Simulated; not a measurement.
# Al2H2 (triplet): the correlation ladder at scale of all distances = 1.775, 6-31G

An exercise on one series of results from a longer session: the logs are not shown, and one member is left open.

The runs use an electronic-structure code, Gaussian basis; 6-31G, core rule «outside noble gas», up to 10 orbitals frozen.

To be run: UHF; CCSD(T) on ROHF; CCSD(T) on UHF; BCCD(T) on ROHF; CISD; CCSDT(Q) on ROHF; CCSDT(Q) on UHF; CISDTQ; CASSCF and MRCISD+Q, 4 electrons in 4 orbitals; CASSCF and NEVPT2, 4 electrons in 4 orbitals; CASSCF and MRCISD+Q, 8 electrons in 10 orbitals; CASSCF and NEVPT2, 8 electrons in 10 orbitals; Full CI.

15 further runs of the same task are left out: 13 that didn't finish, 2 set aside as unsound or not needed.

## The system

The geometry derives from a PBE0/def2-TZVP stationary point (not a proven minimum). All distances are scaled together.

4 atoms, charge 0, spin multiplicity 3.

Atoms are counted from 1 here; the program's logs count them from 0.

No contacts short enough for the rule that draws bonds.

Set-up of the first run:

Input file in.yaml:

```yaml
crystal:
  periodic: [false, false, false]
  atoms:
    - {symbol: Al, position_ang: [0.000000, 0.000000, 2.041261]}
    - {symbol: Al, position_ang: [0.000000, 0.000000, -2.041261]}
    - {symbol: H, position_ang: [0.000000, 0.000000, 4.836074]}
    - {symbol: H, position_ang: [0.000000, 0.000000, -4.836074]}
basis:
  gaussian: {orbitals: 6-31G}
magnetization: {spin_polarized: true, initial_magnetization: 2}
hamiltonian: {xc: hf}
output: {orbitals: {seedname: orbitals}}
```

The run is started by

```console
$ dft run in.yaml --threads 1 --pin off --events-out ev --progress --plain --max-ram 2393MiB
```

Among the steps run: UHF; CCSD(T) on ROHF; CCSD(T) on UHF; BCCD(T) on ROHF; CISD; CCSDT(Q) on ROHF; CCSDT(Q) on UHF; CISDTQ; CASSCF and MRCISD+Q, 4 electrons in 4 orbitals; CASSCF and NEVPT2, 4 electrons in 4 orbitals; CASSCF and MRCISD+Q, 8 electrons in 10 orbitals; CASSCF and NEVPT2, 8 electrons in 10 orbitals; Full CI.

One of the session's tables, all rows but one given; the rest of the session is left out.

| method | from FCI (kJ/mol) |
| --- | --- |
| ROHF | +276.6 |
| UHF | +233.9 |
| RMP2 | +124.5 |
| UMP2 | +129.1 |
| CISD | +39.0 |
| RCCSD | +13.1 |
| UCCSD | +13.6 |
| RCCSD(T) | +9.3 |
| UCCSD(T) | +9.5 |
| BCCD(T) | +9.4 |
| RCCSDT | +6.3 |
| UCCSDT | +4.3 |
| CISDTQ | +5.6 |
| RCCSDT(Q) | ? |
| UCCSDT(Q) | +2.6 |
| CASSCF pair | +178.2 |
| NEVPT2 pair | +80.4 |
| FCI | 0 |

Estimate the missing values for RCCSDT(Q).

The run gave: from FCI (kJ/mol): +5.5. In the column «from FCI (kJ/mol)» it lies between UCCSDT (+4.3) and CISDTQ (+5.6).

Among the levels timed on like hardware and quicker than the yardstick, those that no quicker one beats, quickest first: CISD (1.4 s, +39.0 kJ/mol); BCCD(T) (4 s, +9.4 kJ/mol); RCCSD(T) (4.2 s, +9.3 kJ/mol); RCCSDT(Q) (8 s, +5.5 kJ/mol); UCCSDT(Q) (9.5 s, +2.6 kJ/mol).

Not comparable, so not listed: CASSCF and MRCISD+Q, 4 electrons in 4 orbitals (they don't share determinant, frozen orbitals or solution with the rows shown, or repeat one).

To keep in mind: The determinant is far from a pure spin state, so its energy mixes those of several spin states (harmless only where they are near-degenerate, as at dissociation). The yardstick is full CI for this spin, exact in this basis with these frozen cores. Left out of the table: CASSCF valence, NEVPT2 valence, MRCISD valence, MRCISD+Q valence (the active space lost an orbital or holds another state than full CI finds). The program flags RCCSD(T), UCCSD(T) as in doubt, so those rows may rest on another solution; read them beside their warnings. With 2.9 effectively unpaired electrons against 2 the state is strongly multireference. Levels on UHF freeze UHF's core orbitals, full CI those of ROHF, so the U rows can settle a little off it for that reason alone. Restricted and unrestricted rows rest on different reference determinants; where their highest levels disagree by more than a few hundredths of an eV, they describe different states and don't form one ladder. Warnings in the runs' records: asymmetric forces, passed over end.

Cost: 13 timed runs behind this (inputs of 4 atoms) took 1 s to 2.7 min of wall time each (median 5.5 s), on one thread of Arm Neoverse V1. Among them: BCCD(T)/6-31G, 4 s; CCSD(T)/6-31G (2 runs), 4.2 to 5.5 s each; CCSDT(Q)/6-31G (2 runs), 8 to 9.5 s each. Each time covers all that its run computed. The hosts were shared, and the program was a development build.
